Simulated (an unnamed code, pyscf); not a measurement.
`[CH2]=[C][Cl]` [doublet] -> `[CH]=[CH][Cl]` [doublet], a hydrogen shift on the doublet surface: C–H broken, C–H formed. Structures and frequencies: ωB97X-D3(BJ)/def2-SVP in PySCF. Wave-function energies: unnamed code, frozen core, RHF or UHF references. In kJ/mol, from the reactant's lowest minimum found.

```json
[
 {"level": "ωB97M-D3(BJ)/def2-TZVP", "barrier": "213.30", "reaction energy": "+15.86"},
 {"level": "PBE/def2-TZVP", "barrier": "194.28", "reaction energy": "+22.42"},
 {"level": "CCSD(T)/cc-pV(D+d)Z", "barrier": "222.67", "reaction energy": "+17.47"},
 {"level": "CCSDT(Q)/cc-pV(D+d)Z", "barrier": "[?]", "reaction energy": "[?]"},
 {"level": "CCSD(T)/cc-pV(T+d)Z", "barrier": "215.43", "reaction energy": "+16.09"},
 {"level": "CCSD(T)/cc-pV(Q+d)Z", "barrier": "[?]", "reaction energy": "+15.76"}
]
```

Question: What belongs in the gaps?

Answer: 
- CCSDT(Q)/cc-pV(D+d)Z, barrier: 223.35
- CCSDT(Q)/cc-pV(D+d)Z, reaction energy: +17.64
- CCSD(T)/cc-pV(Q+d)Z, barrier: 214.11

In cc-pV(D+d)Z, going from CCSD(T) to CCSDT(Q) shifts the barrier by +0.68 and the reaction energy by +0.17 kJ/mol. With HF in the quadruple-zeta basis and the correlation energy extrapolated as X⁻³ from X = 3, 4, CCSD(T) gives 213.27 and +15.38; adding the double-zeta shift gives ΔE‡ = 213.95 and ΔE = +15.55 kJ/mol, without core correlation, relativity or geometry relaxation at these levels. From the product side, HC≡CH + Cl• lies, by one bond made or cut, 112.53 kJ/mol under this saddle at ωB97M-D3(BJ). One saddle was located; it need not be the lowest between these sides. A UHF reference is spin-contaminated (<S²> up to 0.98).
